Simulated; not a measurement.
This script makes vertical energies of changing the electron count of C3H6S2, SMILES CC(=S)CS with the program through its Python package.

The script reads `c3h6s2.xyz`:
```text
11

C    -1.46790   -0.17500   -0.33310
C    -0.25460   -0.15200    0.56640
S    -0.40990    0.20020    2.20420
C     1.10450   -0.39660   -0.05380
S     1.70480    1.12300   -0.84140
H    -1.47770    0.72450   -0.95560
H    -1.41910   -1.05230   -0.98500
H    -2.40180   -0.22030    0.23470
H     1.83250   -0.72660    0.69360
H     1.01820   -1.18120   -0.81170
H     1.77110    1.85610    0.28170
```

Script `ip_c3h6s2.py`:
```python
# -*- coding: utf-8 -*-
import dft as az


def energy(molecule, charge=0, unpaired=0):
    calc = (
        molecule.calculation()
        .basis(gaussian='def2-SVPD')
        .functional('pbe0', dispersion='d3bj')
        .scf(lower_state_search='light')
    )
    if charge:
        calc = calc.charge(charge)
    if unpaired:
        calc = calc.spin('collinear', total=unpaired)
    return calc.run(threads=1, pin='off').report['free_energy_ev']

geometry = az.Crystal.molecule_from_extxyz('c3h6s2.xyz')

parent = energy(geometry, 0, 0)
cation = energy(geometry, 1, 1)
print(f'E(N)   = {parent:.5f} eV')
print(f'E(N-1) = {cation:.5f} eV  (1 unpaired)')
print(f'vertical ionisation energy {cation - parent:.3f} eV')
anion = energy(geometry, -1, 1)
print(f'E(N+1) = {anion:.5f} eV  (1 unpaired)')
print(f'vertical electron affinity {parent - anion:.3f} eV' + ('' if anion < parent else ' (unbound in this basis)'))
print(f'fundamental gap IP - EA = {cation + anion - 2 * parent:.3f} eV')
```

What does it cost to change the electron count at this fixed geometry?

At this unrelaxed geometry removing an electron costs 8.55 eV and adding one releases 0.75 eV.

The output:

Running `python ip_c3h6s2.py` prints:
```text
E(N)   = -24859.28051 eV
E(N-1) = -24850.72914 eV  (1 unpaired)
vertical ionisation energy 8.551 eV
E(N+1) = -24860.03077 eV  (1 unpaired)
vertical electron affinity 0.750 eV
fundamental gap IP - EA = 7.801 eV
```

Notes:
- The settings weren't tested for convergence.
- The geometry is a force-field or estimated start, not a minimum of this method, and the basis set is short of its limit. All parts are taken at fixed geometry, without zero-point energy. At an unrelaxed start these energies can be a whole eV from those at the minimum, and a small affinity can change sign.
- Run time: 48 s on 1 thread of Arm Neoverse V2, on a shared host, peak memory 0.62 GiB.
